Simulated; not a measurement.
How far each method lies from RCCSDT(Q) for C–AsH₂⁺, triplet

Geometry: that of the C–AsH2, doublet, kept fixed.

```yaml
atoms:
  - { symbol: C, position_ang: [0.0000, 0.0000, 1.5741] }
  - { symbol: As, position_ang: [0.0000, 0.0000, -0.2220] }
  - { symbol: H, position_ang: [0.0000, 1.2032, -1.1258] }
  - { symbol: H, position_ang: [0.0000, -1.2032, -1.1258] }
```

Basis cc-pVDZ. Only valence electrons are correlated (noble-gas cores and the filled d shells of p-block atoms frozen), which leaves 10 electrons in 36 orbitals. Prefix R: restricted or restricted open-shell reference. Active spaces: valence = (10e, 10o) chosen from the atoms' valence shells. No spin–orbit coupling is included, and no scalar relativity.

Full CI isn't at hand for all of this; RCCSDT(Q) serves as the reference, and is uncertain by the last step of the cluster series or more.

HF rows: RHF is the determinant under the cluster runs. Coupled cluster chose its determinant by a search with trial CCSD, here up to 0.07 eV above the lowest Hartree–Fock solution of its kind.

```
UHF ⟨S²⟩                          : 2.703
T1 diagnostic (RCCSD)             : 0.0588
largest doubles amplitude (RCCSD) : 0.183
```

Question: From what is known of these methods and the diagnostics, rank them by the size of their error in total energy against RCCSDT(Q) in cc-pVDZ, smallest first (an estimate: the text doesn't fix the numbers).
A. CASSCF (valence space)
B. RHF
C. MRCISD+Q(relaxed) (valence space)
D. NEVPT2 (valence space)
E. MRCISD (valence space)

Answer: C (1.3 kJ/mol), E (19.3 kJ/mol), D (74.8 kJ/mol), A (319.7 kJ/mol), B (639.1 kJ/mol).

All errors are against RCCSDT(Q) in cc-pVDZ. Below it: MRCISD+Q(relaxed) (valence space). With T1 at 0.059 and a doubles amplitude of 0.18 one determinant is a poor start. Within each family the higher level lies nearer, as is usual though not guaranteed.

Natural occupations of CASSCF (valence space) about the gap: 1.981 1.962 1.962 1.788 1.003 0.997 0.213 0.048 0.027 0.019; effectively unpaired electrons, Σ n²(2−n)², 2.31.

Run times: 111 timed runs behind this (inputs of 4 atoms) needed 2.6 s to 3 min of wall time each (median 19 s), on one thread of AMD EPYC. Among them: CCSD(T)/cc-pVDZ (12 runs), 5.5 s to 1.7 min each; CCSDT(Q)/cc-pVDZ (12 runs), 14 s to 3 min each. Launch command: `dft run in.yaml --threads 1 --pin off --events-out ev --progress --plain --max-ram 2393MiB`. Each time covers all that its run computed. The hosts were shared, and the program was a development build.
